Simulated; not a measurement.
Task: the energy of protonation at one site of AlH₃SSi, SMILES [AlH]1[SiH2][S]1, with the Python package of the program (0.2.0). Give the script and its output. Use (for the species named): r2SCAN, cc-pVDZ basis, multiplicity 1.

```xyz
6

Al   -1.2118   -0.6658   -0.3347
Si    0.7725    0.2666    0.4120
S    -0.8488    1.6168   -0.0197
H    -1.5823   -1.7807   -1.3619
H     1.8645    0.3472   -0.5923
H     1.0481    0.1518    1.8505
```

`alh3ssi.py`:
```python
"""Proton affinity of AlH3SSi at one site."""

from dataclasses import dataclass

import dft as az
import numpy as np


@dataclass(frozen=True)
class RunConfig:
    basis_set: str = "cc-pVDZ"
    functional: str = "r2scan"
    charge: int = 1
    force_tol: float = 0.01


cfg = RunConfig()

GEOMETRY = """
Al   -1.21180   -0.66580   -0.33470
Si    0.77250    0.26660    0.41200
S    -0.84880    1.61680   -0.01970
H    -1.58230   -1.78070   -1.36190
H     1.86450    0.34720   -0.59230
H     1.04810    0.15180    1.85050
"""

mol = az.Crystal.molecule()
for line in GEOMETRY.strip().splitlines():
    symbol, *xyz = line.split()
    mol = mol.atom(symbol, [float(v) for v in xyz])

model = (
    mol.calculation()
    .basis(gaussian=cfg.basis_set)
    .functional(cfg.functional)
)
symbols = [site.symbol for site in mol.cartesian_sites]
start = np.array([site.position_ang for site in mol.cartesian_sites], dtype=float)
rep = model.relax(force_tolerance=0.01).run().report
end = np.array(rep["positions_ang"])

# start the new hydrogen opposite the existing bonds
away = sum((end[2] - end[j]) / np.linalg.norm(end[2] - end[j]) for j in [0, 1]) + np.array([0.15, 0.1, -0.2])
proton = end[2] + 1.4 * away / np.linalg.norm(away)
acid = az.Crystal.molecule()
for symbol, place in zip(symbols, end):
    acid = acid.atom(symbol, place.tolist())
acid = acid.atom("H", proton.tolist())
protonated = (
    acid.calculation()
    .basis(gaussian=cfg.basis_set)
    .functional(cfg.functional)
    .charge(cfg.charge)
    .relax(force_tolerance=cfg.force_tol, max_steps=80)
)
after = protonated.run().report
xyz = np.array(after["positions_ang"])
reach = np.linalg.norm(xyz[:-1] - xyz[-1], axis=1)
print(f"base {rep['free_energy_ev']:.5f} eV, protonated {after['free_energy_ev']:.5f} eV")
print(f"the proton ends {reach.min():.3f} A from {symbols[reach.argmin()]}{reach.argmin()}")
print(f"electronic proton affinity {(rep['free_energy_ev'] - after['free_energy_ev']):.3f} eV")
```

```console
$ python alh3ssi.py
base -25357.15051 eV, protonated -25365.54160 eV
the proton ends 1.364 A from S2
electronic proton affinity 8.391 eV
```

Reading the output:
- Total energies depend on the basis set; only differences at equal settings carry meaning.
- The proton is put on one chosen atom, which needn't be the most basic site, so the molecule's proton affinity can be higher; the ends are stationary points, not checked by frequencies, and zero-point and thermal terms count only where printed.
- Wall time of the script: 2.1 min on 1 thread of Arm Neoverse V1, on a shared host, peak memory 0.22 GiB.
